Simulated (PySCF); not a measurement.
One ligand Y is varied and pulled off as a radical: Ti(F)3–Y. Gas-phase values, no solvent. One relaxed conformer stands for each flexible species; it need not be the lowest. Multiplicities are imposed; where one is given, others were not computed. Strings in code marks are SMILES.

The dipole moment from two functionals at the same geometries (PBE-D3(BJ)/def2-SVP), both in PySCF: PBE-D3(BJ)/def2-TZVP and TPSSh-D3(BJ)/def2-TZVP. 

| species | PBE-D3(BJ)/def2-TZVP (D) | TPSSh-D3(BJ)/def2-TZVP (D) |
|---|---|---|
| Y = Cl ([Ti(F)3(Cl)]) | 0.12 | 0.11 |
| Y = F ([Ti(F)4]) | 0.00 | 0.00 |
| Y = Br ([Ti(F)3(Br)]) | 0.30 | 0.27 |
| Y = CH3 | 1.39 | 1.48 |
| free radical OH (`[OH]`) | 1.73 | 1.75 |
| free radical NH2 (`[NH2]`) | 1.92 | 1.93 |
| free radical CH3 (`[CH3]`) | 0.00 | 0.00 |
| free radical OCH3 | 2.10 | 2.02 |
| free radical N(CH3)2 (`C[N]C`) | 1.70 | 1.70 |

Over these rows, drawn at random from the members with no instability flagged (it was tested for open shells, ions and some series alone), PBE minus TPSSh-D3(BJ): mean 0.00 D, from -0.09 D to +0.09 D.
